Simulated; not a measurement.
A structure relaxed at PBE0-D4/def2-TZVP, charge 0, multiplicity 1:

Cartesian coordinates in Å:
```
F 0.747 -0.182 -1.697
C -0.177 -0.055 -0.730
O -0.288 -1.139 0.130
C 0.244 0.056 0.652
Cl -0.721 0.909 1.829
H -1.099 0.380 -1.104
H 1.294 0.030 0.920
```

Question: Give its formula and SMILES.

Answer: C2H2ClFO, `F[C@H]1O[C@@H]1Cl`.

Question: Summarise the bond lengths by kind.

Answer: 1 × C–F 1.343 Å; 2 × C–O 1.388 to 1.408 Å; 1 × C–C 1.448 Å; 2 × C–H 1.084 to 1.086 Å; 1 × C–Cl 1.744 Å.

Results of the Gaussian-basis code of the program.

Wall-clock time of a run on this molecule: PBE0-D4/def2-TZVP vibrational analysis, 95 s. It ran on 2 threads of Intel Xeon Platinum 8375C. Shared host; development build.
